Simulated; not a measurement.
System: sum formula BHF2, charge 0, multiplicity 1. 
Geometry from a B3LYP-D3(BJ)/def2-TZVP optimisation:
```
B
F 1 1.3177
F 1 1.3177 2 118.08
H 1 1.1868 2 120.96 3 -180.00
```

Basis-set convergence of Hartree-Fock and MP2 correlation energies (hartree) with the program. Correlated levels leave the core frozen unless marked. No spin-orbit coupling. No relativistic terms.

| basis | functions | E(HF) | E(corr, MP2) |
|---|---|---|---|
| aug-cc-pVDZ | 78 | -224.28131 | -0.48892 |
| aug-cc-pVTZ | 161 | -224.35631 | -0.61363 |
| aug-cc-pVQZ | 286 | -224.37266 | -0.66056 |

Extrapolating the two largest sets (X = 3 and 4) as X^-3: E(corr) = (64·(-0.66056) - 27·(-0.61363))/37 = -0.6948 Eh, an estimate of the basis-set limit. The largest set recovers 95.1 % of it, the smallest 70.4 %.
